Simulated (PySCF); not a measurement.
# AlH3F− (SMILES [H][Al-]([H])([H])[F]): PBE0/STO-3G

What is the vertical ionisation energy of AlH3F− at PBE0/STO-3G? Input form: a Python script.

The results are computed with PySCF 2.14.0.

13 further runs of the same task are left out: 1 that didn't finish, 12 set aside as unsound or not needed.

### Step 1. The molecule

AlH3F−: 5 atoms, total charge -1, spin state singlet. SMILES: `[H][Al-]([H])([H])[F]`. The shape comes from GFN2-xTB, which is rough for such elements, and wasn't checked as a minimum.

Bond lengths: Al1–F2 1.696 Å, Al1–H3 1.614 Å, Al1–H4 1.615 Å, Al1–H5 1.614 Å. Angles: F2–Al1–H3 108.1°, F2–Al1–H4 108.2°, F2–Al1–H5 108.2°, H3–Al1–H4 110.7°, H3–Al1–H5 110.8°, H4–Al1–H5 110.8°.

### Step 2. The energy at PBE0/STO-3G

Input file calc.py:

```python
from pyscf import gto, dft

molecule = gto.M(
    atom='''
Al    -0.000570     0.000210    -0.037540
F      0.011440    -0.019350     1.657940
H      1.529880     0.011490    -0.550320
H     -0.774560     1.332620    -0.519830
H     -0.766190    -1.324970    -0.550240
''',
    charge=-1,
    basis='sto-3g',
    spin=0,
    max_memory=1860,
    verbose=3,
)

calc0 = dft.RKS(molecule)
calc0.xc = 'pbe0'
calc0.grids.level = 5
calc0.conv_tol = 1e-10
calc0.kernel()
if not calc0.converged:
    calc0 = calc0.newton().run(calc0.mo_coeff, calc0.mo_occ)

e_tot = calc0.e_tot
print('Final energy', e_tot)
```

Launch:

```console
$ OMP_NUM_THREADS=1 python calc.py
```

The program printed:

```text
converged SCF energy = -339.386448034983
Final energy -339.38644803498295
```

Run time: 1.8 s. Hardware: 1 thread of Arm Neoverse V2, shared host; peak memory 0.19 GiB.

### Step 3. Doublet neutral AlH3F

Input file calc.py:

```python
from pyscf import gto, dft

molecule = gto.M(
    atom=[
    ('Al', (-0.000570, 0.000210, -0.037540)),
    ('F', (0.011440, -0.019350, 1.657940)),
    ('H', (1.529880, 0.011490, -0.550320)),
    ('H', (-0.774560, 1.332620, -0.519830)),
    ('H', (-0.766190, -1.324970, -0.550240)),
],
    basis='sto-3g',
    max_memory=1860,
    spin=1,
    verbose=3,
)

mf = dft.UKS(molecule)
mf.xc = 'pbe0'
mf.conv_tol = 1e-10
mf.grids.level = 5
mf.kernel()
if not mf.converged:
    mf = mf.newton().run(mf.mo_coeff, mf.mo_occ)

energy = mf.e_tot
print(f'total energy: {energy:.8f} hartree')
```

Launch:

```console
$ OMP_NUM_THREADS=1 python calc.py
```

The program printed:

```text
converged SCF energy = -339.398748148305  <S^2> = 0.7593764  2S+1 = 2.0093545
total energy: -339.39874815 hartree
```

Run time: 4.8 s. Hardware: 1 thread of Arm Neoverse V2, shared host; peak memory 0.2 GiB.

### Step 4. Outcome

At PBE0/STO-3G:

| quantity | value |
| --- | --- |
| singlet AlH3F−: total energy | -339.38645 Eh |
| singlet AlH3F−: HOMO energy | 4.19 eV |
| singlet AlH3F−: LUMO energy | 17.33 eV |
| singlet AlH3F−: HOMO–LUMO gap (to an unbound level, set by the basis) | 13.15 eV |
| doublet neutral AlH3F: total energy | -339.39875 Eh |
| doublet neutral AlH3F: dipole moment | 1.46 D |
| doublet neutral AlH3F: HOMO energy (highest over α and β) | -4.79 eV |
| doublet neutral AlH3F: LUMO energy (lowest over α and β) | -3.15 eV |
| doublet neutral AlH3F: ⟨S²⟩ | 0.759 |
| vertical detachment energy (to the doublet neutral) | -0.335 eV |

What this shows: The species is unbound against losing an electron at this level, by 0.33 eV (−7.7 kcal/mol); missing correlation or diffuse functions can give that sign where the real anion is bound. In a minimal basis such a difference can be off by several eV, whatever the method. The HOMO (singlet AlH3F−) lies at positive energy, 4.19 eV; only total energies tell whether the electron is bound.
